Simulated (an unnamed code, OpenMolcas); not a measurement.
**How basis sets differ on C2H3F2 (SMILES [CH2]C(F)F)**

C2H3F2 has 7 atoms, charge 0, and is taken as a doublet. As SMILES, `[CH2]C(F)F`. Geometry: relaxed at PBE0-D4/def2-TZVP. This is one conformer, not always the lowest.

```xyz
7

C    -0.4680    0.7431   -0.0251
C     0.3488   -0.4831   -0.0095
F     0.4999   -0.9444    1.2628
F    -0.2458   -1.4664   -0.7389
H    -1.0574    0.9780   -0.8997
H    -0.3760    1.4517    0.7854
H     1.3597   -0.3469   -0.4209
```

Each level gives the dipole moment (D). The values are calculated.

| level | kind | program | value (D) | CPU time |
| --- | --- | --- | --- | --- |
| ROHF/ANO-R0 (sfX2C) | Hartree–Fock | OpenMolcas | 1.15 | – |
| UHF/STO-3G | Hartree–Fock | OpenMolcas | 1.49 | – |
| ROHF/ANO-XS-VDZ (DKH2, RICD fitting) | Hartree–Fock | OpenMolcas | 2.94 | – |
| UHF/3-21G | Hartree–Fock | unnamed code | 2.70 | 0.71 s |
| UHF/def2-SVP | Hartree–Fock | unnamed code | 2.56 | 2.6 s |
| UHF/6-311G** | Hartree–Fock | OpenMolcas | 2.54 | – |
| UHF/def2-SVPD | Hartree–Fock | OpenMolcas | 2.55 | – |

The values span 1.15 to 2.94 D. Magnitudes only. Sets without polarisation functions give poor dipoles. Without the sets that lack polarisation functions the rows with a basis span only 2.54 to 2.56 D. CPU times are rough (shared hosts, several kinds of processor).

Hardware for the timed runs behind this: one thread of various AMD EPYC, Arm Neoverse and Intel Xeon processors. The machines were shared with other jobs. The unnamed code was a development build.
